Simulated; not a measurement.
System: CaCl₂ (Pnnm, No. 58). Method: PBE-D4 (PAW).

Numerical settings: plane-wave cutoff 500 eV, scalar-relativistic PAW data made under PBE.

Computed at the level's own relaxed cell.

**Question.** What does this level give for the volume per atom?

**Answer.** 
* **volume per atom**: 27.44 Å³/atom

Cost on a shared machine: very roughly 90 core-seconds.

The program is a quantum-chemistry and plane-wave code.
